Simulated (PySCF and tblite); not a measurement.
The numbers below are computed, except where a source is named.
1,3-Pentadiene, (Z)-, C₅H₈, numbered as in [CH2:1]=[CH:2]/[CH:3]=[CH:4]\[CH3:5].

Level: PBE0-D3(BJ)/def2-TZVP//PBE0-D3(BJ)/def2-SVP, thermal terms from GFN2-xTB, symmetry numbers and mirror pairs counted. Conformers within 3 kcal/mol (GFN2-xTB free energy) were kept, 8 at most. GIAO shieldings: WP04/pcSseg-2. Shifts are against TMS (¹H), TMS (¹³C) at the same level; of two unlike H on one atom, a is the less shielded. Codes: tblite and PySCF.

Question: Predict the averaged NMR shifts at 298.15 K.

Answer: ¹H: 6.67 (H2, 1H), 6.00 (H3, 1H), 5.41 (H4, 1H), 5.10 (H1a, 1H), 5.04 (H1b, 1H), 1.84 (H5, 3H) ppm. ¹³C: 142.3 (C2), 140.2 (C3), 138.7 (C4), 124.4 (C1), 17.7 (C5) ppm.

Question: How do the conformers differ?

Answer: Torsions listed: C1–C2–C3–C4. Of a mirror pair one member is shown.
```csv
conformer,shape,weight %
1,180°,99.6
2,36°,0.4
```

```tsv
signal	1	2	average
H1a	5.10	5.12	5.10
H1b	5.04	5.29	5.04
H2	6.68	6.04	6.67
H3	6.00	5.84	6.00
H4	5.41	5.67	5.41
H5	1.84	1.90	1.84
C1	124.4	127.1	124.4
C2	142.3	143.7	142.3
C3	140.2	138.0	140.2
C4	138.7	140.7	138.7
C5	17.7	19.0	17.7
```

Shifts are unscaled: against experiment ¹³C can be off by 15 ppm or more and ¹H by 0.8 ppm.

Run time: the calculation behind this (13 atoms in its input) took 2.2 min (wall time) on one thread of Arm Neoverse V2. The host was shared with other jobs, which can slow a run.
